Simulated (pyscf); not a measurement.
H₂B–O–B(OH)–OH + hydrogen (H₂) → boric acid (HO–B(OH)–OH) + borane (BH₃) (four-centre exchange; singlet surface; B–O, H–H broken, H–O, B–H formed). Single points on ωB97X-D3(BJ)/def2-SVP structures (PySCF, gas phase). Energies in kcal/mol from the separated reactants.

```tsv
level	barrier	reaction energy
ωB97X-D3(BJ)/def2-TZVP	?	?
PBE/def2-TZVP	35.1	+26.6
r²SCAN/def2-TZVP	38.3	+27.4
B3LYP-D3(BJ)/def2-TZVP	?	+26.9
ωB97M-D3(BJ)/def2-TZVP	41.4	+26.0
HF/def2-TZVP	58.8	+22.2
```

### Question
Complete the blanks.

### Answer

- ωB97X-D3(BJ)/def2-TZVP, barrier: 41.7
- ωB97X-D3(BJ)/def2-TZVP, reaction energy: +25.8
- B3LYP-D3(BJ)/def2-TZVP, barrier: 42.5

The functionals in the table span 7.4 kcal/mol in this barrier, from PBE to B3LYP-D3(BJ). On the product side the descent ends in an adduct with a B–O contact (not fully relaxed), 8.6 kcal/mol under the separated species and 24.5 kcal/mol under the saddle at ωB97X-D3(BJ)/def2-TZVP. What is counted as broken (B–O) persists as a longer contact in the product adduct; parting that adduct is a step of its own. This is the saddle that the search found; another between the same sides may lie lower.
